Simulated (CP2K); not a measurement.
# AlH3 (SMILES [AlH3]) at GFN2-xTB, part 2 of 2

CP2K 2026.2.

## (3) The doublet anion, same level

The input, molecule.xyz:

```xyz
4

Al     0.013700    -0.014800    -0.005100
H      0.633200     0.670900     1.283600
H     -1.340800    -0.832000     0.105100
H      0.749400     0.115700    -1.403900
```

The input, calc.inp:

```
&GLOBAL
    PROJECT calc
    RUN_TYPE ENERGY
    PRINT_LEVEL MEDIUM
&END
&FORCE_EVAL
    METHOD QUICKSTEP
    &DFT
        CHARGE -1
        MULTIPLICITY 2
        SPIN_POLARIZED T
        &QS
            METHOD XTB
            EPS_DEFAULT 1.0E-10
            &XTB
                GFN_TYPE TBLITE
                &TBLITE
                    METHOD GFN2
                &END
                CHECK_ATOMIC_CHARGES F
            &END
        &END
        &POISSON
            PERIODIC NONE
            POISSON_SOLVER ANALYTIC
        &END
        &SCF
            SCF_GUESS ATOMIC
            EPS_SCF 1.0E-06
            MAX_SCF 150
            ADDED_MOS 4
            &DIAGONALIZATION
                ALGORITHM STANDARD
            &END
            &MIXING
                METHOD DIRECT_P_MIXING
                ALPHA 0.4
            &END
            &SMEAR ON
                METHOD FERMI_DIRAC
                ELECTRONIC_TEMPERATURE [K] 300
                FIXED_MAGNETIC_MOMENT 1.0
            &END
        &END
        &PRINT
            &MOMENTS
                PERIODIC F
                REFERENCE COM
                MAX_MOMENT 1
            &END
            &MO ON
                ENERGIES T
                OCCUPATION_NUMBERS T
                NDIGITS 6
                &EACH
                    QS_SCF 0
                &END
                ADD_LAST NUMERIC
            &END
            &HIRSHFELD OFF
            &END
        &END
    &END
    &SUBSYS
        &CELL
            ABC [angstrom] 12.1 11.5 12.7
            PERIODIC NONE
        &END
        &TOPOLOGY
            COORD_FILE_NAME molecule.xyz
            COORD_FILE_FORMAT XYZ
            &CENTER_COORDINATES
            &END
        &END
    &END
&END
```

Run with:

```
OMP_NUM_THREADS=1 cp2k.psmp -i calc.inp -o calc.out
```

The log of the run:

```text
CP2K| version string:                                       CP2K version 2026.2
 CP2K| Input file name                                                  calc.inp

 GLOBAL| Basis set file name                                           BASIS_SET
 GLOBAL| Potential file name                                           POTENTIAL
 GLOBAL| Coordinate file name                                       molecule.xyz
 GLOBAL| Method name                                                        CP2K
 GLOBAL| Project name                                                       calc
 GLOBAL| Run type                                                         ENERGY
 GLOBAL| FFT library                                                       FFTW3
 GLOBAL| Diagonalization library                                       ScaLAPACK
 GLOBAL| Global print level                                               MEDIUM
 GLOBAL| Total number of message passing processes                             1
 GLOBAL| Number of threads for this process                                    1
 GLOBAL| CPU model name                                                  UNKNOWN

 CELL| Volume [angstrom^3]:                                          1767.205000
 CELL| Vector a [angstrom]:      12.100     0.000     0.000   |a| =    12.100000
 CELL| Vector b [angstrom]:       0.000    11.500     0.000   |b| =    11.500000
 CELL| Vector c [angstrom]:       0.000     0.000    12.700   |c| =    12.700000
 CELL| Angle (b,c), alpha [degree]:                                    90.000000
 CELL| Angle (a,c), beta  [degree]:                                    90.000000
 CELL| Angle (a,b), gamma [degree]:                                    90.000000
 CELL| Numerically orthorhombic:                                             YES
 CELL| Periodicity                                                          NONE

 GENERATE|  Preliminary Number of Bonds generated:                             0
 GENERATE|  Achieved consistency in connectivity generation.

                  #####   #####        #     #   #     #       #
                 #     # #     #      #    ##### #     #   # #####  ####
                 #     # #           #       #   ###   #       #   #    #
                 #     #  #####     #        #   #  #  #   #   #   ######
                 #   # #       #   #         #   #   # #   #   #   #
                 #    #  #     #  #          #   #  #  # # #   #    #   #
                  #### #  #####  #           #   ###   ##  #   #     ###

                                   GFN2-xTB
                                 Version 0.0
                            Johann V. Pototschnig

 xTB| Parameter file                                             xTB1_parameters
 xTB| Basis expansion STO-NG                                                   6
 xTB| Basis expansion STO-NG for Hydrogen                                      4
 xTB| Repulsive pair potential accuracy                               0.1000E-09
 xTB| Repulsive enhancement factor                                      0.000000
 xTB| Halogen interaction potential                                            T
 xTB| Halogen interaction potential cutoff radius                         20.000
 xTB| Nonbonded interactions                                                   F
 xTB| vdW potential type:                                              DFTD3(BJ)
 xTB| D3 Dispersion: Parameter                                         dftd3.dat
 xTB| Huckel constants ks kp kd                        1.850     2.250     2.000
 xTB| Huckel constants ksp k2sh                                  2.080     2.850
 xTB| Mataga-Nishimoto exponent                                            2.000
 xTB| Repulsion potential exponent                                         1.500
 xTB| Coordination number scaling kcn(s) kcn(p) kc     0.006    -0.003    -0.005
 xTB| Electronegativity scaling                                           -0.007
 xTB| Halogen potential scaling kxr kx2                          1.300     0.440
 xTB| SCC mixer:                                                       AUTO
 xTB| tblite accuracy:                                                 1.000E+00
 xTB| tblite SCC mixer damping:                                            0.400
 xTB| tblite SCC mixer iterations:                                           250
 xTB| tblite SCC mixer memory:                                               250
 xTB| tblite SCC mixer solver:                                         GVD
 xTB| tblite SCC mixer omega0:                                         1.000E-02
 xTB| tblite SCC mixer min weight:                                     1.000E+00
 xTB| tblite SCC mixer max weight:                                     1.000E+05
 xTB| tblite SCC mixer weight factor:                                  1.000E-02

 ATOMIC KIND INFORMATION

  1. Atomic kind: Al                                    Number of atoms:       1

     Orbital Basis Set                                                 Al_STO-4G

       Number of orbital shell sets:                                           3
       Number of orbital shells:                                               3
       Number of primitive Cartesian functions:                               11
       Number of Cartesian basis functions:                                   10
       Number of spherical basis functions:                                    9
       Norm type:                                                              3

     AE Potential information for                                      Aluminium
       Gaussian exponent of the core charge distribution:               1.436369
       Electronic configuration (s p d ...):                       2   1   0   0

  2. Atomic kind: H                                     Number of atoms:       3

     Orbital Basis Set                                                 H _STO-3G

       Number of orbital shell sets:                                           1
       Number of orbital shells:                                               1
       Number of primitive Cartesian functions:                                3
       Number of Cartesian basis functions:                                    1
       Number of spherical basis functions:                                    1
       Norm type:                                                              3

     AE Potential information for                                       Hydrogen
       Gaussian exponent of the core charge distribution:              12.500000
       Electronic configuration (s p d ...):                       1   0   0   0

 MOLECULE KIND INFORMATION

 All atoms are their own molecule, skipping detailed information

 TOTAL NUMBERS AND MAXIMUM NUMBERS

  Total number of            - Atomic kinds:                                   2
                             - Atoms:                                          4
                             - Shell sets:                                     6
                             - Shells:                                         6
                             - Primitive Cartesian functions:                 20
                             - Cartesian basis functions:                     13
                             - Spherical basis functions:                     12

  Maximum angular momentum of the orbital basis functions:                     2

 MODULE QUICKSTEP: ATOMIC COORDINATES IN ANGSTROM

   Atom Kind Element         X             Y             Z       Z(eff)     Mass
      1    1 Al   13      6.359400      5.815750      6.405050   3.0000  26.9815
      2    2 H     1      6.978900      6.501450      7.693750   1.0000   1.0079
      3    2 H     1      5.004900      4.998550      6.515250   1.0000   1.0079
      4    2 H     1      7.095100      5.946250      5.006250   1.0000   1.0079

 SCF PARAMETERS         Density guess:                                    ATOMIC
                        --------------------------------------------------------
                        max_scf:                                             150
                        max_scf_history:                                       0
                        max_diis:                                              4
                        --------------------------------------------------------
                        eps_scf:                                        1.00E-06
                        eps_scf_history:                                0.00E+00
                        eps_diis:                                       1.00E-01
                        eps_eigval:                                     1.00E-05
                        --------------------------------------------------------
                        level_shift [a.u.]:                             0.000000
                        added MOs                                         8    4
                        --------------------------------------------------------
                        Mixing method:                           DIRECT_P_MIXING
                        --------------------------------------------------------
                        Smear method:                                FERMI_DIRAC
                        Electronic temperature [K]:                        300.0
                        Electronic temperature [a.u.]:                  9.50E-04
                        Accuracy threshold:                             1.00E-10
                        Fixed magnetic moment set to:                        1.0
                        --------------------------------------------------------
                        No outer SCF

 PW_GRID| Information for grid number                                          1
 PW_GRID| Cutoff [a.u.]                                                      1.0
 PW_GRID| spherical cutoff:                                                   NO
 PW_GRID|   Bounds   1             -6       5                Points:          12
 PW_GRID|   Bounds   2             -4       4                Points:           9
 PW_GRID|   Bounds   3             -6       5                Points:          12
 PW_GRID| Volume element (a.u.^3)   9.202         Volume (a.u.^3)     11925.6906
 PW_GRID| Grid span                                                    FULLSPACE

 POISSON| Solver                                                        ANALYTIC
 POISSON| Periodicity                                                       NONE

 Extrapolation method: initial_guess

 Spin 1

 Number of electrons:                                                          4
 Number of occupied orbitals:                                                  5
 Number of molecular orbitals:                                                12

 Spin 2

 Number of electrons:                                                          3
 Number of occupied orbitals:                                                  3
 Number of molecular orbitals:                                                 7

 Number of orbital functions:                                                 12
 Number of independent orbital functions:                                     12

 SCF WAVEFUNCTION OPTIMIZATION

  Step     Update method      Time    Convergence         Total energy    Change
  ------------------------------------------------------------------------------
     1 TBLite/Diag 0.40E+00    0.0     0.42205531        -2.6368858318 -2.64E+00
     2 TBLite/Diag 0.40E+00    0.0     0.22618091        -2.6835618481 -4.67E-02
     3 TBLite/Diag 0.40E+00    0.0     0.23494837        -2.6537679937  2.98E-02
     4 TBLite/Diag 0.40E+00    0.0     0.15414616        -2.6891375339 -3.54E-02
     5 TBLite/Diag 0.40E+00    0.0     0.01633959        -2.6894395878 -3.02E-04
     6 TBLite/Diag 0.40E+00    0.0     0.00574274        -2.6895173768 -7.78E-05
     7 TBLite/Diag 0.40E+00    0.0     0.00490652        -2.6895767282 -5.94E-05
     8 TBLite/Diag 0.40E+00    0.0     0.00165538        -2.6895821542 -5.43E-06
     9 TBLite/Diag 0.40E+00    0.0     0.00071610        -2.6895832542 -1.10E-06
    10 TBLite/Diag 0.40E+00    0.0     0.00032434        -2.6895832882 -3.40E-08
    11 TBLite/Diag 0.40E+00    0.0     0.00024984        -2.6895833548 -6.66E-08
    12 TBLite/Diag 0.40E+00    0.0     0.00005399        -2.6895833626 -7.81E-09
    13 TBLite/Diag 0.40E+00    0.0     0.00001512        -2.6895833630 -4.36E-10
    14 TBLite/Diag 0.40E+00    0.0     0.00000455        -2.6895833631 -2.97E-11
    15 TBLite/Diag 0.40E+00    0.0     0.00000086        -2.6895833631 -1.20E-12

  *** SCF run converged in    15 steps ***

  Core Hamiltonian energy:                                     -2.85334238737135
  Repulsive potential energy:                                   0.01438029787032
  Electrostatic energy:                                         0.16089243918522
  Self-consistent dispersion energy:                           -0.00181406736184
  Non-self consistent dispersion energy:                        0.00000002878249
  Correction for halogen bonding:                               0.00000000000000
  Electronic entropic energy:                                  -0.00000000000130
  Fermi energy:                                                 0.00762943214391

  Total energy:                                                -2.68958336305906
  Total energy (extrapolated to T->0):                         -2.68958336305841

 MULLIKEN POPULATION ANALYSIS

 # Atom  Element  Kind  Atomic population (alpha,beta)   Net charge  Spin moment
      1   Al         1           2.195446     1.035562    -0.231008     1.159885
      2   H          2           0.601514     0.654808    -0.256322    -0.053295
      3   H          2           0.601511     0.654805    -0.256316    -0.053294
      4   H          2           0.601529     0.654825    -0.256354    -0.053296
 # Total charge and spin         4.000000     3.000000    -1.000000

 TB_DIPOLE| Dipole type                                             non-periodic
 TB_DIPOLE| Ref. Point [Bohr]      12.01756881      10.99011128      12.10379672
 TB_DIPOLE| Moment [a.u.]          -0.00035390       0.00040417       0.00004405
 TB_DIPOLE| Moment [Debye]         -0.00089953       0.00102729       0.00011195
 TB_DIPOLE| Derivative [a.u.]       0.00000000       0.00000000       0.00000000

 MO| ALPHA EIGENVALUES AND OCCUPATION NUMBERS
 MO|
 MO|  Index      Eigenvalue [a.u.]        Eigenvalue [eV]             Occupation
 MO|      1              -0.261501              -7.115812               1.000000
 MO|      2              -0.174819              -4.757067               1.000000
 MO|      3              -0.174814              -4.756939               1.000000
 MO|      4              -0.003004              -0.081755               1.000000
 MO|      5               0.043237               1.176546               0.000000
 MO|      6               0.083667               2.276698               0.000000
 MO|      7               0.083682               2.277111               0.000000
 MO|      8               0.167123               4.547655               0.000000
 MO|      9               0.167124               4.547680               0.000000
 MO|     10               0.769104              20.928379               0.000000
 MO|     11               1.060022              28.844663               0.000000
 MO|     12               1.060089              28.846496               0.000000
 MO| Sum:                                                               4.000000
 MO| E(Fermi):            0.020116 a.u.          0.547396 eV

 MO| BETA EIGENVALUES AND OCCUPATION NUMBERS
 MO|
 MO|  Index      Eigenvalue [a.u.]        Eigenvalue [eV]             Occupation
 MO|      1              -0.246975              -6.720532               1.000000
 MO|      2              -0.171567              -4.668577               1.000000
 MO|      3              -0.171563              -4.668466               1.000000
 MO|      4               0.029386               0.799620               0.000000
 MO|      5               0.064515               1.755549               0.000000
 MO|      6               0.112300               3.055829               0.000000
 MO|      7               0.112314               3.056233               0.000000
 MO| Sum:                                                               3.000000
 MO| E(Fermi):           -0.004858 a.u.         -0.132181 eV
 MO| Band gap:            0.200948 a.u.          5.468086 eV

 ENERGY| Total FORCE_EVAL ( QS ) energy [hartree]             -2.689583363059063

 MEMORY| Estimated peak process memory [MiB]                                 139

 -------------------------------------------------------------------------------
 ----                             MULTIGRID INFO                            ----
 -------------------------------------------------------------------------------
 total grid count     :           210              cutoff [a.u.]            1.00

 -------------------------------------------------------------------------------
 -                                                                             -
 -                                T I M I N G                                  -
 -                                                                             -
 -------------------------------------------------------------------------------
 SUBROUTINE                       CALLS  ASD         SELF TIME        TOTAL TIME
                                MAXIMUM       AVERAGE  MAXIMUM  AVERAGE  MAXIMUM
 CP2K                                 1  1.0    0.002    0.002    0.034    0.034
 qs_energies                          1  2.0    0.000    0.000    0.027    0.027
 scf_env_do_scf                       1  3.0    0.000    0.000    0.025    0.025
 scf_env_do_scf_inner_loop           15  4.0    0.002    0.002    0.025    0.025
 qs_scf_new_mos                      15  5.0    0.000    0.000    0.019    0.019
 calculate_dm_sparse                 32  6.0    0.000    0.000    0.012    0.012
 cp_dbcsr_plus_fm_fm_t               32  7.0    0.000    0.000    0.012    0.012
 dbcsr_multiply_generic              32  8.0    0.001    0.001    0.009    0.009
 make_m2s                            64  9.0    0.000    0.000    0.005    0.005
 copy_dbcsr_to_fm                    60  6.4    0.000    0.000    0.004    0.004
 qs_diis_b_step                      14  6.0    0.000    0.000    0.004    0.004
 dbcsr_complete_redistribute        123  8.2    0.002    0.002    0.003    0.003
 copy_fm_to_dbcsr                    63  8.0    0.000    0.000    0.003    0.003
 qs_ks_update_qs_env                 15  5.0    0.000    0.000    0.002    0.002
 qs_init_subsys                       1  2.0    0.001    0.001    0.002    0.002
 -------------------------------------------------------------------------------

 -------------------------------------------------------------------------------
```

Wall time 0.22 s (1 thread of Arm Neoverse V2, shared host).

## (4) Outcome

This closing draws on all 2 parts.

At GFN2-xTB:

```
                                               quantity         value
                             singlet AlH3: total energy   -2.58720 Eh
singlet AlH3: dipole moment (from atomic charges alone)        0.00 D
                              singlet AlH3: HOMO energy     -11.53 eV
                              singlet AlH3: LUMO energy      -6.34 eV
                            singlet AlH3: HOMO–LUMO gap       5.19 eV
                        singlet AlH3: dispersion energy  -2.67 kJ/mol
                            doublet anion: total energy   -2.68958 Eh
      doublet anion: HOMO energy (highest over α and β)      -0.08 eV
       doublet anion: LUMO energy (lowest over α and β)       0.80 eV
                       doublet anion: dispersion energy  -4.76 kJ/mol
      vertical electron affinity (to the doublet anion)      2.786 eV
```

**Reading.** At fixed nuclei the extra electron is bound by 2.79 eV (64 kcal/mol). A minimal valence basis can't be trusted even for the sign of an electron affinity. No empirical shift is applied, and without it xTB methods put this difference several eV too high.
